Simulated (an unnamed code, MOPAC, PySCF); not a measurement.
Pair of molecules: HCl (SMILES Cl) (first 2 atoms) with H2S (SMILES S); geometry from B3LYP-D3(BJ)/def2-TZVP, rigid monomers moved along the line of their centres of mass till H2···S3 is 2.75 Å.
(charge 0, multiplicity 1):
```xyz
5

Cl     0.5536     0.1862    -0.6266
H      0.4726     0.3489     0.6605
S      0.2526     0.4474     3.3957
H     -0.8786    -0.2769     3.3729
H      1.0226    -0.6440     3.5390
```

Counterpoise-corrected where a basis set is named; no monomer relaxation.

Cores are frozen in the correlated methods. CBS: X⁻³ extrapolation of the correlation energy, Hartree–Fock from the larger set. The state that PM7 reach isn't checked; PM7 holds dispersion and hydrogen-bond terms.

Run with the unnamed code with Gaussian orbitals; MOPAC for PM7 (differences of heats of formation); PySCF for the dispersion terms.

| level | interaction energy (kcal/mol) |
|---|---|
| PM7 | -1.69 |
| HF/aug-cc-pV(D+d)Z | -1.72 |
| r2SCAN-D4/def2-TZVPPD | -3.44 |
| PBE0-D3(BJ)/def2-TZVPPD | -3.72 |
| PBE0-D4/def2-TZVPPD | -3.65 |
| wB97M-V/def2-TZVPPD | -3.08 |
| SCS-MP2/aug-cc-pV(Q+d)Z | -2.87 |
| CCSD(T)/aug-cc-pV(D+d)Z | ___ |
| MP2/CBS(aug-cc-pV(T+d)Z, aug-cc-pV(Q+d)Z) + ΔCCSD(T)/aug-cc-pV(T+d)Z | -3.13 |

Q: What belongs in the gaps?

A: 
- CCSD(T)/aug-cc-pV(D+d)Z, interaction energy (kcal/mol): -2.72
